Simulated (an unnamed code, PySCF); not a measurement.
Stretching the C1–Si2 bond in CH6Si (SMILES C[SiH3]) (multiplicity 1 held, fragments rigid). Energies count from the point at 1.876 Å.
Geometry at that point (charge 0, multiplicity 1):
```xyz
8

C     -1.236    -0.116     0.019
Si     0.631     0.059    -0.010
H     -1.684     0.596     0.715
H     -1.528    -1.121     0.329
H     -1.660     0.068    -0.970
H      1.021     1.427    -0.432
H      1.233    -0.910    -0.957
H      1.200    -0.192     1.337
```

Unrestricted levels (U-) break spin symmetry where that is lower. Active spaces are followed from a long bond inwards. Curves can end on different states.

Frozen-core correlation. Rows in 6-31G* carry no dispersion term and start afresh at each structure (6-31G* with six Cartesian d functions).

Codes used: unnamed code; PySCF for 6-31G* rows.

Question: One of these levels gives 569.0 kJ/mol for the energy at R = 6.004 Å. Name it.
A) U-HF/6-31G*
B) U-B3LYP/cc-pV(T+d)Z
C) CASSCF(2,2)/cc-pV(T+d)Z
D) R-B3LYP/6-31G*

Answer: D, R-B3LYP/6-31G*. The others give 316.2 (U-HF/6-31G*), 403.1 (U-B3LYP/cc-pV(T+d)Z), 358.6 (CASSCF(2,2)/cc-pV(T+d)Z)

Doubts at one or more of the structures used: a spin-contaminated determinant (U-HF/6-31G*, U-B3LYP/cc-pV(T+d)Z); a restricted determinant that unrestricted orbitals would lower (R-B3LYP/6-31G*).
